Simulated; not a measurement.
Input file:

```yaml
crystal:
  periodic: [false, false, false]
  atoms:
    - {symbol: Ga, position_ang: [0.000000, 0.023829, 0.018810]}
    - {symbol: H, position_ang: [0.000000, -2.048762, 0.018810]}
    - {symbol: H, position_ang: [0.000000, 0.254483, -2.865983]}
    - {symbol: H, position_ang: [0.000000, 0.145934, 1.545980]}
basis:
  gaussian: {orbitals: cc-pVDZ}
total_charge: 1
magnetization: {spin_polarized: true, initial_magnetization: 1}
hamiltonian: {xc: {name: B2PLYP}}
correlation: {electrons: outside_noble_gas}
```

```sh
$ dft run in.yaml --threads 1 --pin off --events-out ev --progress --plain --max-ram 2393MiB
```

Output:

```
450 factors; integrals over basis functions are off by at most 1.4e-3 eV
mean field evaluation 1: about -52397.7474 eV, gradient 9.8e0 eV
mean field evaluation 2: about -52397.7497 eV, gradient 9.8e0 eV
mean field evaluation 4: about -52399.7101 eV, gradient 2.1e0 eV
mean field evaluation 8: about -52400.2483 eV, gradient 1.1e-1 eV
mean field evaluation 16: about -52400.2486 eV, gradient 3.7e-4 eV
mean field evaluation 32: about -52400.2485 eV, gradient 2.7e-2 eV
mean field evaluation 64: about -52396.3989 eV, gradient 9.1e0 eV
mean field -52400.24856658 eV, -1925.6736166576 hartree, gradient 2.3e-6 eV, S^2 1.337246; 6 other end points of the search recorded, 0 dependent functions left out
14 core orbitals not correlated: weight in the atoms' cores, before any rotation towards them, 0.998 or more for the frozen orbitals, at most 0.002 for the correlated occupied ones
reference -52400.24871109 eV, -1925.6736219683 hartree; 3, 2 occupied and 25, 26 virtual orbitals, 450 factors
second order -1.38195835 eV of doubles, -0.00000000 eV of singles
Total energy: -52400.62183985 eV, -1925.6873341971 hartree
```

Ran on 1 thread of Arm Neoverse V1, shared host: 5 s wall, 0.09 GiB peak host memory.
